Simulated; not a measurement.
Input: A basis named .json is the Basis Set Exchange file of that set.

Input:
```yaml
crystal:
  periodic: [false, false, false]
  atoms:
    - {symbol: F, position_ang: [-0.00000000, -0.00000000, -0.10164744]}
    - {symbol: H, position_ang: [0.00000000, 0.00000000, 0.91482694]}
basis:
  gaussian:
    orbitals: def2-TZVPP
    fitting: {mean_field: def2-universal-jkfit, correlation: def2-TZVPP-RIFIT.json}
total_charge: 1
magnetization: {spin_polarized: true, initial_magnetization: 1}
correlation: {method: mp2, electrons: outside_noble_gas}
```

Question: What final total energy does it print?

Answer: -99.74379 Eh (RI-MP2/def2-TZVPP). The basis has 45 functions.
